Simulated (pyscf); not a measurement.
Thermochemistry of product channels of F–W(F)(F)–F (SMILES [F][W]([F])([F])[F]) [singlet] + OH• (SMILES [OH]) on the doublet surface, in kcal/mol, from ωB97M-D3(BJ)/def2-TZVP energies (ideal gas, 1 atm, RRHO with modes under 100 cm⁻¹ raised to 100, one conformer, R ln 2 for chiral ones without a mode under 150 cm⁻¹). Single points on ωB97X-D3(BJ)/def2-SVP structures (PySCF, gas phase).

```json
[
 {"products": "O=W(F)(F)(F)–F (SMILES [O]=[W]([F])([F])([F])[F]) + H• (SMILES [H])", "ΔE": "-54.0", "ΔH(298 K)": "-56.9", "ΔG(900 K)": "-46.2", "ΔG(1200 K)": "-43.3"},
 {"products": "[O=W(F)(F)–F]• (SMILES [O]=[W]([F])([F])[F]) + HF (SMILES F)", "ΔE": "-65.3", "ΔH(298 K)": "-64.4", "ΔG(900 K)": "-66.9", "ΔG(1200 K)": "-67.6"}
]
```

These are energies of the channels, which say nothing of barriers. Left out: orbital degeneracy and the spin-orbit lowering of OH. WF4 is taken as a closed-shell singlet, though a near-tetrahedral d² centre is expected to have a triplet ground state; from a lower triplet, both channels would be less exothermic than listed. Open-shell species with a d-block atom are single-reference here; other states, and whether the spin sits on metal or ligand, were not checked. Elements past Kr carry the def2 core potentials, without spin-orbit coupling.
